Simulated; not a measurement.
**How far each method lies from UCCSDT(Q) for Cl–GaH–Ga⁺, doublet**

Geometry: that of the Cl–GaH–Ga, triplet, kept fixed.

```xyz
4

Cl    0.0000   -0.8405    2.1180
Ga    0.0000    0.6915    0.5929
Ga    0.0000   -0.2961   -1.6836
H     0.0000    2.2142    0.9518
```

Basis cc-pVDZ. Only valence electrons are correlated (noble-gas cores and the filled d shells of p-block atoms frozen), which leaves 13 electrons in 44 orbitals. R marks a restricted (for open shells ROHF) determinant, U an unrestricted one. Active spaces: frontier = (9e, 9o) about the gap. No spin–orbit coupling is included, and no scalar relativity.

Full CI isn't at hand for all of this; UCCSDT(Q) serves as the reference, and is uncertain by about the last step of the cluster series. The frozen core follows each run's orbitals, which can shift R against U totals by a few meV for light atoms and by up to 0.1 eV past Ca.

The UHF ⟨S²⟩ is 0.777, the T1 diagnostic (RCCSD) is 0.0285 and the largest doubles amplitude (RCCSD) is 0.047. The T1 diagnostic (UCCSD) is 0.0210.

```tsv
level	E − E(RHF) (eV)
UHF	-0.1400
UMP2	-5.8639
UCCSD	-6.7894
UCCSD(T)	-6.9556
```

(1) Estimate how far UCCSDT(Q) in cc-pVDZ lies from UCCSD(T). The table doesn't fix it; the size of (T) and the diagnostics are the guide.

(1) UCCSDT(Q) in cc-pVDZ lies 4.1 kJ/mol below UCCSD(T), which is 26 % of the (T) step (-16.0 kJ/mol). The diagnostics give no warning, yet the rest is a sizeable part of (T).

The other levels:

```csv
level,E − E(UCCSDT(Q)) (kJ/mol),share of correlation (%),wall time
UCCSDT,1.5,99.78,–
```

The correlation energy at UCCSDT(Q), counted from RHF, is -6.998 eV. That run took 58 s on 1 thread of Arm Neoverse V2, shared host.

Run but not shown, since their state or frozen core can't be matched to the reference's or they repeat it: RHF, RMP2, RCCSD, RCCSD(T), BCCD(T), RCCSDT, RCCSDT(Q), CASSCF (frontier space), NEVPT2 (frontier space), MRCISD (frontier space), MRCISD+Q (frontier space), MRCISD+Q(relaxed) (frontier space).

Times hold each run's SCF and search for its determinant on a shared host, so for small cases they say little of a method's own cost; they ran on 1 thread of Arm Neoverse V2.
